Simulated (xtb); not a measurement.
xtb input:

```bash
xtb mol.xyz --gfn 1 --sp --chrg 0 --uhf 1
```
mol.xyz:
```
4

Si     0.21612307     0.20976238     0.22258598
F     -0.72085928    -0.74673103     1.07691475
F     -0.71439787     1.11947221    -0.68804678
F      1.09906570    -0.69903821    -0.73511283
```

Q: What final total energy does it print?

A: -17.42478 Eh (GFN1-xTB).
